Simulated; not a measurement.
Coupled-cluster run, C₃H₆O₃ (`COCOC=O`).

```yaml
crystal:
  periodic: [false, false, false]
  atoms:
    - {symbol: C, position_ang: [-0.595283, -1.506898, -0.217495]}
    - {symbol: O, position_ang: [0.668239, -1.060088, -0.666737]}
    - {symbol: C, position_ang: [1.124812, 0.079674, -0.061008]}
    - {symbol: O, position_ang: [0.465161, 1.255684, -0.568560]}
    - {symbol: C, position_ang: [-0.487558, 1.810610, 0.183146]}
    - {symbol: O, position_ang: [-0.868640, 1.431891, 1.251310]}
    - {symbol: H, position_ang: [-0.750988, -2.493129, -0.652240]}
    - {symbol: H, position_ang: [-1.398289, -0.840935, -0.548022]}
    - {symbol: H, position_ang: [-0.623623, -1.577266, 0.874949]}
    - {symbol: H, position_ang: [2.168950, 0.201630, -0.342895]}
    - {symbol: H, position_ang: [0.995258, 0.057684, 1.025364]}
    - {symbol: H, position_ang: [-0.880138, 2.695942, -0.338611]}
basis:
  gaussian: {orbitals: def2-TZVPP}
correlation: {method: ccsd_t}
```

```sh
$ dft run in.yaml --threads 4 --pin off --events-out ev --progress --plain
```

Output of the program, abridged:

```
Functional definition: HF
1660 factors; integrals over basis functions are off by at most 1.1e-3 eV
mean field evaluation 1: about -9296.5576 eV, gradient 4.6e1 eV
mean field evaluation 2: about -9296.9442 eV, gradient 4.6e1 eV
mean field evaluation 4: about -9301.2439 eV, gradient 5.3e0 eV
mean field evaluation 8: about -9301.3335 eV, gradient 5.1e-1 eV
mean field evaluation 16: about -9301.3353 eV, gradient 2.4e-6 eV
mean field -9301.33526905 eV, -341.8177664663 hartree, gradient 2.4e-6 eV, S^2 0.000000; 0 other end points of the search recorded, 0 dependent functions left out
6 core orbitals not correlated: weight in the atoms' cores, before any rotation towards them, 1.000 or more for the frozen orbitals, at most 0.000 for the correlated occupied ones
reference -9301.33526905 eV, -341.8177664663 hartree; 18, 18 occupied and 246, 246 virtual orbitals, 1660 factors
second order -32.59999821 eV of doubles, -0.00000000 eV of singles
cycle   1  -32.30625084 eV  change    2.9e-1 eV  update   1.3e-1
cycle   2  -33.13246061 eV  change   -8.3e-1 eV  update   4.0e-2
cycle   3  -33.33447125 eV  change   -2.0e-1 eV  update   2.1e-2
cycle   4  -33.30997920 eV  change    2.4e-2 eV  update   5.1e-3
cycle   5  -33.30821415 eV  change    1.8e-3 eV  update   2.3e-3
cycle   6  -33.30964696 eV  change   -1.4e-3 eV  update   6.9e-4
cycle   7  -33.30931505 eV  change    3.3e-4 eV  update   2.8e-4
cycle   8  -33.30906898 eV  change    2.5e-4 eV  update   8.7e-5
cycle   9  -33.30908265 eV  change   -1.4e-5 eV  update   3.9e-5
perturbative correction -1.36501273 eV, -0.0501632926 hartree
Total energy: -9336.00936443 eV, -343.0920159685 hartree
```

It took 3 min on 4 threads of a server CPU on a shared host, with 7.9 GiB of host memory at the peak.

The correlation energy is -34.674 eV, 3.9 % of it from (T); the T1 diagnostic reads 0.0145.

Hardware for the timed runs behind this: 4 threads of Intel Xeon Platinum 8488C. The machines were shared with other jobs. The program was a development build.
